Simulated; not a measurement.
**BSiP (triplet): inputs that go wrong**

2 inputs are run for BSiP (triplet) as typed; the log has to tell whether the result can be used and what must change.

Computed with an electronic-structure code, Gaussian basis. Level: the settings change from run to run.

24 further runs of the same task are left out: 1 for a known fault of the program, 10 that didn't finish, 13 set aside as unsound or not needed. Runs told in other sessions of the task aren't counted.

**1. The system**

The geometry is a PBE0/def2-TZVP stationary point (not a proven minimum).

3 atoms, charge 0, spin multiplicity 3.

Atoms are counted from 1 here; the program's logs count them from 0.

Bond lengths: B1–Si2 1.861 Å, Si2–P3 2.006 Å. Angles: B1–Si2–P3 180.0°.

**2. Try 1**

Contents of in.yaml:

```yaml
crystal:
  periodic: [false, false, false]
  atoms:
    - {symbol: B, position_ang: [0.000000, 0.000000, 1.909700]}
    - {symbol: Si, position_ang: [0.000000, 0.000000, 0.048400]}
    - {symbol: P, position_ang: [0.000000, 0.000000, -1.958100]}
basis:
  gaussian: {orbitals: STO-3G}
magnetization: {spin_polarized: true, initial_magnetization: 3}
correlation: {method: ccsd, electrons: valence}
scf: {lower_state_search: full}
```

Launch:

```bash
$ dft run in.yaml --threads 1 --pin off --events-out ev --progress --plain --max-ram 2393MiB
```

Log:

```text
Error: a molecule whose nuclei and cores have a total charge of 34 cannot have a net charge of 0 together with 3 unpaired electrons
```

Wall time 0.03 s (1 thread of Arm Neoverse V1, shared host).

What is wrong: The run was refused. The number of unpaired electrons doesn't fit the electron count. Cure: make charge and initial_magnetization agree.

**3. Try 2**

Contents of in.yaml:

```yaml
crystal:
  periodic: [false, false, false]
  atoms:
    - {symbol: B, position_ang: [0.000000, 0.000000, 1.909700]}
    - {symbol: Si, position_ang: [0.000000, 0.000000, 0.048400]}
    - {symbol: P, position_ang: [0.000000, 0.000000, -1.958100]}
basis:
  gaussian: {orbitals: cc-pVDZ}
correlation: {method: sc_nevpt2, electrons: outside_noble_gas, active_space: {window: {electrons: 4, orbitals: 4}}}
scf: {lower_state_search: light}
magnetization: {spin_polarized: true, initial_magnetization: 2}
```

The command is unchanged.

Log:

```text
Error: invalid value for `correlation.active_space`: it starts from restricted Hartree–Fock orbitals; set hamiltonian.xc: hf without magnetization.spin_polarized
```

It took 0.03 s on 1 thread of Arm Neoverse V1, shared host.

What is wrong: The run was refused. An active space is asked on unrestricted orbitals. To mend it, drop spin_polarized: true.

**4. Summary**

```tsv
try	level	ended	cause	time
1	CCSD on UHF/STO-3G	refused	the number of unpaired electrons doesn't fit the electron count	0.03 s
2	NEVPT2(4,4)/cc-pVDZ	refused	an active space is asked on unrestricted orbitals	0.03 s
```

2 refused.
